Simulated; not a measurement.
in.yaml

```yaml
crystal:
  periodic: [false, false, false]
  atoms:
    - {symbol: Cl, position_ang: [0.000000, -0.224086, 2.635143]}
    - {symbol: Al, position_ang: [0.000000, 0.584034, 0.694320]}
    - {symbol: Ga, position_ang: [0.000000, -0.116013, -1.564060]}
    - {symbol: H, position_ang: [0.000000, 0.272997, -3.082122]}
basis:
  gaussian: {orbitals: cc-pVDZ}
magnetization: {spin_polarized: false}
hamiltonian: {xc: {name: PBE}}
correlation: {method: bccd, electrons: valence}
output: {forces: true}
```

```sh
$ dft run in.yaml --threads 1 --pin off --events-out ev --progress --plain --max-ram 2393MiB
```

(1) Roughly how long does this take on 1 thread of Arm Neoverse V2, shared host, and how much host memory?

```
742 factors; integrals over basis functions are off by at most 8.5e-4 eV
mean field evaluation 1: about -71495.2427 eV, gradient 1.8e1 eV
mean field evaluation 2: about -71495.2387 eV, gradient 1.8e1 eV
mean field evaluation 4: about -71496.0962 eV, gradient 5.8e0 eV
mean field evaluation 8: about -71496.2505 eV, gradient 1.9e-1 eV
mean field evaluation 16: about -71496.2507 eV, gradient 6.7e-6 eV
mean field evaluation 32: about -71494.5405 eV, gradient 3.1e-1 eV
mean field -71496.25067763 eV, -2627.4387505037 hartree, gradient 6.7e-6 eV, S^2 0.000000; 4 other end points of the search recorded, 0 dependent functions left out; unrestricted orbitals would lower it
unrestricted determinant -71436.25949902 eV, -2625.2341153533 hartree, S^2 0.8961
19 core orbitals not correlated: weight in the atoms' cores, before any rotation towards them, 1.000 or more for the frozen orbitals, at most 0.000 for the correlated occupied ones
reference -71434.87784007 eV, -2625.1833403232 hartree; 12, 12 occupied and 37, 37 virtual orbitals, 742 factors
second order -7.70830441 eV of doubles, -0.67366268 eV of singles
cycle   1  -8.64758716 eV  change   -2.9e-1 eV  update   9.7e-2
cycle   2  -8.89508306 eV  change   -2.5e-1 eV  update   4.0e-2
cycle   3  -8.99351935 eV  change   -9.8e-2 eV  update   1.9e-2
cycle   4  -8.99371815 eV  change   -2.0e-4 eV  update   7.6e-3
cycle   5  -8.99300696 eV  change    7.1e-4 eV  update   3.8e-3
cycle   6  -8.99270688 eV  change    3.0e-4 eV  update   1.7e-3
cycle   7  -8.99258771 eV  change    1.2e-4 eV  update   8.4e-4
cycle   8  -8.99291724 eV  change   -3.3e-4 eV  update   3.7e-4
cycle   9  -8.99300422 eV  change   -8.7e-5 eV  update   1.4e-4
cycle  10  -8.99295516 eV  change    4.9e-5 eV  update   6.1e-5
cycle  11  -8.99297509 eV  change   -2.0e-5 eV  update   3.0e-5
cycle  12  -8.99297935 eV  change   -4.3e-6 eV  update   1.4e-5
cycle  13  -8.99299096 eV  change   -1.2e-5 eV  update   7.4e-6
cycle  14  -8.99299501 eV  change   -4.1e-6 eV  update   3.2e-6
cycle  15  -8.99299438 eV  change    6.3e-7 eV  update   1.5e-6
the calculation of the forces begins
mean field evaluation 64: about -71434.8724 eV, gradient 2.2e1 eV
Total energy: -71443.87083445 eV, -2625.5138267709 hartree
Atom 0 at     0.000000    -0.224086     2.635143 Å, force     0.000000    -0.579344     0.551609 eV/Å
Atom 1 at     0.000000     0.584034     0.694320 Å, force     0.000000     1.688494     0.642269 eV/Å
Atom 2 at     0.000000    -0.116013    -1.564060 Å, force    -0.000000    -1.799597    -1.045638 eV/Å
Atom 3 at     0.000000     0.272997    -3.082122 Å, force     0.000000     0.690447    -0.148240 eV/Å
Dipole moment:    -0.000000     0.024281    -0.288376 e Å
```

Forces (eV/Å):
```
Cl   0.000 -0.579  0.552
Al   0.000  1.688  0.642
Ga   0.000 -1.800 -1.046
H    0.000  0.690 -0.148
```

The singles that turn the determinant into the Brueckner one have T1 = 0.021.

## Answers

(1) 13 s wall and 0.22 GiB.
